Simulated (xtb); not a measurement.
Input for xtb:
```
$ xtb mol.xyz --gfn 2 --chrg -1 --uhf 1 --json

# file mol.xyz
4

N     -0.00088861     0.00220129     0.11002386
H      0.01587655     0.93846578    -0.27548989
H      0.81249024    -0.48875726    -0.24050098
H     -0.82214652    -0.46511757    -0.25417613
```

Task: Give the partial charges in atom order at the level GFN2-xTB (xtb).

Result: N1 -0.63, H2 -0.12, H3 -0.12, H4 -0.12

Isolated ammonia doesn't bind an extra electron. Here the electron sits in an orbital at +9.8 eV and stays only because the minimal basis gives it no way to leave, so the charges and the total energy are those of an artificial state, not of a stable anion.

Task: Estimate the total energy that GFN2-xTB returns for this input.

Result: -4.2137 Eh
